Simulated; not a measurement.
**Reading a saddle point**

A first-order saddle point of SiNH$_{6}$, doublet, PBE0-D4/def2-TZVP, with one imaginary mode of 1002i cm⁻¹:

| atom | x (Å) | y (Å) | z (Å) |
| --- | --- | --- | --- |
| H1 | 0.2106 | -1.2417 | 1.0021 |
| N2 | 0.8468 | -0.1207 | 0.4991 |
| Si3 | -0.1871 | 0.5230 | -0.7654 |
| H4 | -0.3820 | -1.7456 | 1.3720 |
| H5 | 0.8563 | 0.4506 | 1.3452 |
| H6 | -1.5077 | 1.0408 | -0.3100 |
| H7 | 0.5691 | 1.6463 | -1.3821 |
| H8 | -0.4060 | -0.5529 | -1.7609 |

Computed with an electronic-structure code (basis: def2-TZVPP and def2-QZVPP); correlated methods freeze the cores; orbitals are unrestricted. Extrapolation: Hartree–Fock as exp(−7.88 √X), correlation as X^−2.97.

(1) Which contacts change along the imaginary mode, and what lies on either side? (Judge from chemistry; the calculation decides.)

(2) Which side is lower, and how far does the saddle lie above each? (Judge from chemistry; the value comes from the calculation.)

T1 diagnostic: at most 0.020. ⟨S²⟩ of the unrestricted Hartree–Fock references: 0.75 to 0.79 (a pure state has 0.75).

Results:

(1) The calculation gives: The step is SiNH₅ ([NH2][SiH3]) + H → SiNH₄ ([NH][SiH3]) + H₂, with the molecules in contact on both sides. Shortening one way: H1–H4; lengthening the same way: H1–N2.
```json
{"pair": "H1–H4", "one side (Å)": "2.91", "saddle (Å)": "0.86", "other side (Å)": "0.75"}
{"pair": "H1–N2", "one side (Å)": "1.01", "saddle (Å)": "1.38", "other side (Å)": "2.69"}
```

(2) Computed: The side with H1–N2 short is lower by 8.43 kcal/mol; the saddle lies 17.78 kcal/mol above it and 9.35 kcal/mol above the other (CCSD(T) at an estimated basis limit (MP2 extrapolated from triple and quadruple zeta, plus CCSD(T) − MP2 in triple zeta); electronic energies).

Radical steps of this kind take place in plasma deposition and etching.

Labels in which every atom is bracketed show which atoms are joined, not bond orders.

For scale, one of the runs: CCSD(T)/def2-TZVPP, 157 basis functions, launched by `dft run in.yaml --threads 2 --pin off --events-out ev --progress --plain --max-ram 4352MiB`. Hardware: 2 CPU threads of an Arm Neoverse V1, shared host. Wall time 47 s; peak host memory 2.5 GiB.
